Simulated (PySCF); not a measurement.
Isomers of C5H8, mass 68.063 u with the commonest isotopes. Method: PySCF, PBE0-D3(BJ)/def2-TZVP geometry optimisation, gas phase. One conformer each, none proved a minimum here; rigid rotors.

Problem. Order these by rotational constant B, largest first.
A. `[CH:1]#[C:2][CH2:3][CH2:4][CH3:5]` with C2–C3–C4–C5 180° (1-pentyne)
B. `C=C1CCC1`
C. spiropentane (`C1CC12CC2`)
D. `[CH2:1]=[CH:2][CH2:3][CH:4]=[CH2:5]` with C1–C2–C3–C4 118°, C2–C3–C4–C5 118°
E. `C=C=C(C)C`
F. bicyclo[2.1.0]pentane, `C1C[C@H]2C[C@@H]12`
G. `[CH2:1]=[CH:2]/[CH:3]=[CH:4]/[CH3:5]` with C1–C2–C3–C4 180°
H. `[CH2:1]=[C:2]=[CH:3][CH2:4][CH3:5]` with C2–C3–C4–C5 -117°

Solution. F (6184 MHz), B (4614 MHz), C (4221 MHz), E (3652 MHz), D (2376 MHz), H (2315 MHz), A (2245 MHz), G (2180 MHz).

Problem. Order these by dipole moment, smallest first.
A. `[CH2:1]=[CH:2][CH2:3][CH:4]=[CH2:5]` with C1–C2–C3–C4 118°, C2–C3–C4–C5 118°
B. `[CH2:1]=[C:2]=[CH:3][CH2:4][CH3:5]` with C2–C3–C4–C5 -117°
C. `C=C=C(C)C`
D. `[CH:1]#[C:2][CH2:3][CH2:4][CH3:5]` with C2–C3–C4–C5 180°
E. `C1C[C@H]2C[C@@H]12` (bicyclo[2.1.0]pentane)

Solution. A (0.12 D), E (0.27 D), B (0.48 D), C (0.63 D), D (0.90 D).

Problem. Order these by radius of gyration √(Σ m r²/M), largest first.
A. `[CH2:1]=[CH:2][CH2:3][CH:4]=[CH2:5]` with C1–C2–C3–C4 118°, C2–C3–C4–C5 118°
B. `C=C1CCC1`
C. `[CH2:1]=[C:2]=[CH:3][CH2:4][CH3:5]` with C2–C3–C4–C5 -117°
D. `C1CC12CC2` (spiropentane)
E. `C=C=C(C)C`
F. bicyclo[2.1.0]pentane (`C1C[C@H]2C[C@@H]12`)
G. `[CH:1]#[C:2][CH2:3][CH2:4][CH3:5]` with C2–C3–C4–C5 180°
H. `[CH2:1]=[CH:2]/[CH:3]=[CH:4]/[CH3:5]` with C1–C2–C3–C4 180°

Solution. H (1.908 Å), G (1.884 Å), C (1.858 Å), A (1.822 Å), E (1.688 Å), B (1.494 Å), D (1.451 Å), F (1.330 Å).

```tsv
SMILES	point group	Ia (u·Å²)	Ib (u·Å²)	Ic (u·Å²)	κ	μa (D)	μb (D)	μc (D)
C=CCC=C	C2	25.22	212.67	214.24	-1.00	0.00	0.12	0.00
C=C=CCC	C1	28.81	218.32	222.89	-0.99	0.47	0.03	0.11
C#CCCC	Cs	21.22	225.09	236.99	-0.99	0.90	0.09	0.01
C=C1CCC1	Cs	47.32	109.53	147.09	-0.67	0.57	0.00	0.02
C1C[C@H]2C[C@@H]12	Cs	54.66	81.73	104.36	-0.39	0.02	0.00	0.27
C1CC12CC2	D2d	47.19	119.73	119.74	-1.00	0.00	0.00	0.00
C=C=C(C)C	C2v	60.49	138.40	189.18	-0.66	0.63	0.00	0.00
C=C/C=C/C	Cs	17.49	231.87	246.26	-0.99	0.69	0.08	0.00
```

Run times: 8 timed runs behind this (PBE0-D3(BJ)/def2-TZVP geometry optimisation; inputs of 13 atoms) took 92 s to 8.1 min of wall time each (median 3.9 min), on 2 threads of various AMD EPYC and Intel Xeon processors. The hosts were shared with other jobs.
